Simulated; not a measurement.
For Zn₃P₂ (P4₂/nmc, No. 137), PBE-D3(BJ) (plane waves, PAW) gives:

* **lattice constant a**: 7.992 Å
* **lattice parameter c**: 11.259 Å
* **cohesive energy**: 2.61 eV/atom

Problem. What does r²SCAN+rVV10 (plane waves, PAW) give for the same quantities?

Solution. 
- lattice constant a: 8.000 Å (increases by 0.1 %)
- lattice parameter c: 11.285 Å (increases by 0.2 %)
- cohesive energy: 2.69 eV/atom (goes up by 0.08 eV/atom)

Changes are worked out from the printed values.

Unless a cell is named, each level is at its own relaxed cell.

Caveats: the relaxation could not lower the start's symmetry, so the cell can be a saddle point above a distorted one (PBE-D3(BJ), r²SCAN+rVV10). The program's density-functional and Hartree–Fock values are scalar-relativistic unless marked +SOC, with PAW data made under PBE.
